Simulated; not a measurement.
in.yaml

```yaml
crystal:
  periodic: [false, false, false]
  atoms:
    - {symbol: Si, position_ang: [-0.026026, 0.007728, 1.025715]}
    - {symbol: P, position_ang: [-0.020215, -0.008414, -1.044686]}
    - {symbol: H, position_ang: [1.311926, 0.050897, -0.232573]}
    - {symbol: H, position_ang: [0.038416, 1.175735, 1.903114]}
    - {symbol: H, position_ang: [-0.003967, -1.183394, 1.851625]}
basis:
  gaussian: {orbitals: "6-31G*"}
magnetization: {spin_polarized: false}
correlation: {method: ccsd, electrons: all}
output: {forces: true}
```

```sh
$ dft run in.yaml --threads 1 --pin off --events-out ev --progress --plain --max-ram 2393MiB
```

Log:

```
427 factors; integrals over basis functions are off by at most 1.3e-3 eV
mean field evaluation 1: about -17177.0190 eV, gradient 1.5e1 eV
mean field evaluation 2: about -17177.0322 eV, gradient 1.5e1 eV
mean field evaluation 4: about -17178.1181 eV, gradient 1.7e0 eV
mean field evaluation 8: about -17178.1397 eV, gradient 6.5e-4 eV
mean field evaluation 16: about -17178.1206 eV, gradient 1.4e-1 eV
mean field evaluation 32: about -17172.1055 eV, gradient 5.3e-4 eV
mean field -17178.13965191 eV, -631.2849884464 hartree, gradient 9.8e-7 eV, S^2 0.000000; 0 other end points of the search recorded, 0 dependent functions left out
reference -17178.13965191 eV, -631.2849884464 hartree; 16, 16 occupied and 28, 28 virtual orbitals, 427 factors
second order -5.44679613 eV of doubles, -0.00000000 eV of singles
cycle   1  -6.02987053 eV  change   -5.8e-1 eV  update   7.5e-2
cycle   2  -6.29529672 eV  change   -2.7e-1 eV  update   2.6e-2
cycle   3  -6.32718104 eV  change   -3.2e-2 eV  update   9.5e-3
cycle   4  -6.32454534 eV  change    2.6e-3 eV  update   3.2e-3
cycle   5  -6.32397757 eV  change    5.7e-4 eV  update   1.7e-3
cycle   6  -6.32404079 eV  change   -6.3e-5 eV  update   1.2e-3
cycle   7  -6.32423249 eV  change   -1.9e-4 eV  update   7.3e-4
cycle   8  -6.32436940 eV  change   -1.4e-4 eV  update   2.8e-4
cycle   9  -6.32430449 eV  change    6.5e-5 eV  update   9.8e-5
cycle  10  -6.32431024 eV  change   -5.8e-6 eV  update   3.4e-5
cycle  11  -6.32431741 eV  change   -7.2e-6 eV  update   1.4e-5
cycle  12  -6.32431510 eV  change    2.3e-6 eV  update   5.2e-6
cycle  13  -6.32431034 eV  change    4.8e-6 eV  update   2.2e-6
the calculation of the forces begins
Total energy: -17184.46396225 eV, -631.5174025645 hartree
Atom 0 at    -0.026026     0.007728     1.025715 Å, force    -0.144968     0.071785    -1.273341 eV/Å
Atom 1 at    -0.020215    -0.008414    -1.044686 Å, force     0.105820     0.030452    -0.157490 eV/Å
Atom 2 at     1.311926     0.050897    -0.232573 Å, force    -0.270726     0.082809     0.257168 eV/Å
Atom 3 at     0.038416     1.175735     1.903114 Å, force     0.216556     0.507273     0.462194 eV/Å
Atom 4 at    -0.003967    -1.183394     1.851625 Å, force     0.093319    -0.692319     0.711470 eV/Å
Dipole moment:    -0.003727     0.004757     0.614009 e Å
```

Forces (eV/Å):
```
Si  -0.145  0.072 -1.273
P    0.106  0.030 -0.157
H   -0.271  0.083  0.257
H    0.217  0.507  0.462
H    0.093 -0.692  0.711
```

Ran on 1 thread of Arm Neoverse V1, shared host: 2.8 s wall, 0.11 GiB peak host memory.
